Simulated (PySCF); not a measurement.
Work out the structure from these simulated measurements.

Formula: C5H3Cl.

- Dipole: 1.78 D [B3LYP/def2-SVPD]
- 1H NMR: chemical shifts (computed TMS as zero) by class: 5.09 (1 H), 2.64 (2 H) ppm [GIAO PBE0/pcSseg-1]
- UV, first state: lowest singlet excitation: 5.45 eV (228 nm, f = 0.019) [TDDFT B3LYP/def2-SVPD]
- Valence photoelectron: vertical ionisation energy: 10.10 eV [ΔSCF B3LYP/def2-SVPD]
- UV, strongest line: among the 10 lowest singlet transitions: S10 at 7.21 eV (172 nm, f = 0.081) [TDDFT B3LYP/def2-SVPD]
- Triplet: lowest triplet excitation (Tamm–Dancoff): 4.69 eV [TDA B3LYP/def2-SVPD]
- Polarisability: 72.0 au [B3LYP/def2-SVPD]
- NMR, other nuclei: isotropic shieldings of nuclei other than C and H, by class: 663 (1 Cl) ppm [GIAO PBE0/pcSseg-1]
- Rotational structure: rotational constants A, B, C: 3.043, 2.785, 1.526 GHz [PBE0-D3(BJ)/def2-SVP]
- 13C NMR: chemical shifts (computed TMS as zero) by class: 83.0 (2 C), 80.5 (2 C), 39.9 (1 C) ppm [GIAO PBE0/pcSseg-1]

Electronic properties: PySCF, gas phase, density fitting. Levels stand in brackets. Geometry: PBE0-D3(BJ)/def2-SVP; no solvent, vibrations or thermal averaging. Each NMR value is the plain mean over a class of atoms that symmetry, rotation or inversion makes alike.

Question: Give a SMILES that accounts for the data.

Answer: Numbering: `[CH:1]#[C:2][CH:3]([Cl:4])[C:5]#[CH:6]`. Its formula, C5H3Cl, gives 4 degrees of unsaturation: 0 rings and 4 π bonds in the structure found. 5 carbons fall into 3 classes; from least to most shielded: terminal alkyne carbon [C1/C6] (83.0 ppm, 2 C), alkyne carbon [C2/C5] (80.5 ppm, 2 C), sp3 C–Cl carbon [C3] (39.9 ppm). Hydrogen classes from least to most shielded: 1 H on an sp3 C–Cl carbon, C3 (5.09 ppm), 2 H on 2 terminal alkyne carbons, C1/C6 (2.64 ppm). The other shieldings belong to: 663 ppm, alkyl chlorine [Cl4]. The first electron is taken from the HOMO, whose largest Löwdin shares are 0.20 on each of 2 atoms of one kind (terminal alkyne carbon) and 0.20 on each of 2 atoms of one kind (alkyne carbon). The optimised geometry has point group Cs and is an asymmetric top. Structure: `C#CC(Cl)C#C`. Computed isomers that give other values at the same levels: `C#C[C@H]1C=C1Cl` (rotational constant A: 6.668 GHz; this holds for the one conformer computed); `C#CC#CCCl` (rotational constant A: 15.745 GHz; this holds for the one conformer computed). The assignments are read from this structure; whether some other isomer fits the data as well wasn't checked.

Wall times with 9 atoms in the input: PBE0/pcSseg-1 NMR shielding, 6.8 s; PBE0-D3(BJ)/def2-SVP geometry optimisation (3 runs), 14 to 29 s each; TDDFT B3LYP/def2-SVPD, 71 s. They ran on one thread of Arm Neoverse V1 (where recorded). Each time covers all that its run computed. Some hosts were shared, so the times are rough.
